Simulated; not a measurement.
C$_{3}$H$_{5}$F (`FC1CC1`). The species carries charge 0 and has multiplicity 1. The structure was optimised at the PBE0-D4/def2-TZVP level.

```xyz
9

F     1.750   -0.660   -0.405
C     0.760   -0.049    0.310
C    -0.609   -0.606    0.200
C    -0.260    0.715   -0.446
H     1.129    0.318    1.261
H    -0.732   -1.453   -0.462
H    -1.236   -0.616    1.083
H    -0.159    0.718   -1.523
H    -0.643    1.633   -0.017
```

Problem. What is the dipole moment at r2SCAN/def2-TZVPP? (Best estimate.)

Solution. Computed: 1.66 D, with components (-1.32, 0.70, 0.72) D in this frame, pointing from negative to positive charge.

Problem. And with PBE, B3LYP, ωB97M-V? (Estimate.)

Solution. The program gave: PBE 1.59 D, B3LYP 1.72 D, ωB97M-V 1.70 D.

Problem. Give the Mulliken charges with r2SCAN, ωB97M-V, B3LYP in def2-TZVPP. (Best estimate.)

Solution. The program gave:
```tsv
atom	r2SCAN	ωB97M-V	B3LYP
F1	-0.24	-0.22	-0.24
C2	0.19	0.13	0.16
C3	-0.11	-0.18	-0.17
C4	-0.11	-0.18	-0.17
H5	0.04	0.08	0.08
H6	0.07	0.10	0.10
H7	0.04	0.09	0.08
H8	0.07	0.10	0.10
H9	0.04	0.09	0.08
```

B3LYP here is the variant with VWN-RPA as its local correlation; programs differ in this.

Wall-clock times of runs on this molecule (9 atoms): PBE0-D4/def2-TZVPP single point, 2.6 s; B97M-V/def2-TZVPP single point, 10 s; wB97M-V/def2-TZVPP single point, 10 s; PBE0-D4/def2-TZVP relaxation, 18 s; PBE0-D4/def2-TZVP vibrational analysis, 61 s. They ran on 2 threads (processor not recorded). The program was a development build.
